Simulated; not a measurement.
Born–Oppenheimer molecular dynamics of H₂LiOSi (5 atoms, charge 1, multiplicity 1). It starts at the highest image of a converged band. Of that band: Neighbouring images differ by up to 2.1 eV, so the band resolves the path poorly. A vibrational analysis at the climbing image gives one clearly imaginary mode, 1614i cm⁻¹: a first-order saddle point.

Method: RKS PBE0-D4/def2-SVP.

```json
{
  "ensemble": "NVE (velocity Verlet)",
  "time step": "0.5 fs",
  "steps asked": "200",
  "starting velocities drawn for": "300 K",
  "seed": "5812"
}
```

Frames 1 fs apart, positions in Å, forces in eV/Å.

Velocities at 55.0 fs (Å/ps):

```
Li 5.89 -10.21 -11.68
O 7.40 0.44 -11.00
Si -4.47 1.64 7.40
H -69.24 -21.35 32.04
H 35.95 39.04 16.72
```

```xyz
5
Properties=species:S:1:pos:R:3:forces:R:3 time_fs=55.0 energy_less_start_eV=-0.729 T=2185
Li -2.103 -0.397 1.580 0.67 0.14 -0.45
O -0.188 0.380 0.546 -1.13 2.51 2.94
Si 0.811 -0.056 -0.829 1.40 1.52 0.00
H 0.316 -1.344 -1.520 -0.95 -0.14 0.82
H -0.028 1.315 1.169 0.02 -4.03 -3.31
5
Properties=species:S:1:pos:R:3:forces:R:3 time_fs=56.0 energy_less_start_eV=-0.701 T=2115
Li -2.097 -0.407 1.568 0.66 0.15 -0.45
O -0.181 0.381 0.536 -1.05 2.98 3.37
Si 0.807 -0.054 -0.822 1.28 0.90 -0.42
H 0.242 -1.365 -1.484 -0.68 0.27 0.93
H 0.008 1.334 1.170 -0.21 -4.30 -3.43
5
Properties=species:S:1:pos:R:3:forces:R:3 time_fs=57.0 energy_less_start_eV=-0.939 T=2725
Li -2.090 -0.417 1.555 0.65 0.15 -0.45
O -0.174 0.384 0.528 -1.01 2.92 3.40
Si 0.803 -0.052 -0.815 1.09 0.28 -0.80
H 0.162 -1.384 -1.439 -0.38 0.64 0.97
H 0.042 1.312 1.138 -0.36 -3.99 -3.13
5
Properties=species:S:1:pos:R:3:forces:R:3 time_fs=58.0 energy_less_start_eV=-1.342 T=3750
Li -2.082 -0.426 1.542 0.63 0.15 -0.44
O -0.169 0.389 0.522 -1.15 1.92 2.76
Si 0.799 -0.050 -0.808 0.86 -0.33 -1.12
H 0.079 -1.397 -1.385 -0.06 0.94 0.95
H 0.072 1.253 1.077 -0.27 -2.69 -2.15
5
Properties=species:S:1:pos:R:3:forces:R:3 time_fs=59.0 energy_less_start_eV=-1.550 T=4259
Li -2.073 -0.436 1.528 0.61 0.16 -0.42
O -0.164 0.395 0.518 -2.10 -1.39 0.67
Si 0.796 -0.048 -0.801 0.59 -0.89 -1.40
H -0.006 -1.401 -1.322 0.25 1.15 0.85
H 0.101 1.170 0.995 0.64 0.97 0.31
5
Properties=species:S:1:pos:R:3:forces:R:3 time_fs=60.0 energy_less_start_eV=-1.191 T=3375
Li -2.063 -0.445 1.514 0.60 0.18 -0.41
O -0.160 0.400 0.514 -4.43 -6.88 -2.51
Si 0.793 -0.046 -0.795 0.34 -1.41 -1.65
H -0.087 -1.394 -1.250 0.54 1.26 0.68
H 0.136 1.097 0.918 2.95 6.85 3.90
5
Properties=species:S:1:pos:R:3:forces:R:3 time_fs=61.0 energy_less_start_eV=-1.165 T=3311
Li -2.052 -0.454 1.499 0.61 0.20 -0.41
O -0.159 0.401 0.508 -4.90 -6.63 -2.09
Si 0.790 -0.044 -0.790 0.13 -1.87 -1.90
H -0.164 -1.375 -1.172 0.77 1.24 0.44
H 0.199 1.086 0.875 3.39 7.06 3.96
5
Properties=species:S:1:pos:R:3:forces:R:3 time_fs=62.0 energy_less_start_eV=-1.540 T=4233
Li -2.040 -0.463 1.483 0.63 0.22 -0.42
O -0.160 0.398 0.502 -1.83 -0.49 1.30
Si 0.788 -0.044 -0.785 -0.04 -2.21 -2.09
H -0.233 -1.344 -1.090 0.95 1.11 0.15
H 0.292 1.139 0.869 0.29 1.38 1.05
5
Properties=species:S:1:pos:R:3:forces:R:3 time_fs=63.0 energy_less_start_eV=-1.367 T=3811
Li -2.028 -0.471 1.467 0.65 0.23 -0.43
O -0.163 0.395 0.496 0.62 3.43 3.26
Si 0.785 -0.044 -0.781 -0.17 -2.40 -2.17
H -0.293 -1.302 -1.007 1.04 0.86 -0.16
H 0.388 1.207 0.874 -2.14 -2.13 -0.51
5
Properties=species:S:1:pos:R:3:forces:R:3 time_fs=64.0 energy_less_start_eV=-0.966 T=2792
Li -2.014 -0.480 1.450 0.67 0.25 -0.44
O -0.166 0.394 0.492 1.77 4.97 3.97
Si 0.782 -0.044 -0.777 -0.28 -2.48 -2.17
H -0.344 -1.253 -0.925 1.05 0.54 -0.48
H 0.464 1.256 0.874 -3.21 -3.28 -0.88
5
Properties=species:S:1:pos:R:3:forces:R:3 time_fs=65.0 energy_less_start_eV=-0.697 T=2104
Li -2.000 -0.487 1.433 0.68 0.26 -0.45
O -0.167 0.395 0.490 2.29 5.54 4.20
Si 0.779 -0.046 -0.774 -0.36 -2.49 -2.14
H -0.384 -1.198 -0.848 0.99 0.15 -0.80
H 0.510 1.274 0.867 -3.61 -3.46 -0.82
5
Properties=species:S:1:pos:R:3:forces:R:3 time_fs=66.0 energy_less_start_eV=-0.669 T=2029
Li -1.985 -0.495 1.415 0.69 0.27 -0.45
O -0.167 0.400 0.491 2.51 5.69 4.24
Si 0.776 -0.049 -0.772 -0.41 -2.47 -2.10
H -0.415 -1.142 -0.778 0.89 -0.28 -1.11
H 0.522 1.259 0.851 -3.68 -3.21 -0.58
```

Of the whole run (100 fs, mean temperature of the second half 3144 K): The conserved energy stayed within 3.7 meV per atom of its start (net change -1.5 meV per atom), so the integration is sound. The system heated up, since it started high on the potential surface and ran downhill. A run of 0.1 ps of so small a system gives no equilibrium averages. The orbitals stay closed-shell, which can raise the energy where a bond breaks towards radicals; this wasn't checked here. Limits of this set-up: the dipole of an ion depends on the origin.

Run time: 5.2 min on 1 thread of AMD EPYC 7R43 64-Core Processor (Zen 3), with other jobs on the host, peak memory 0.12 GiB.
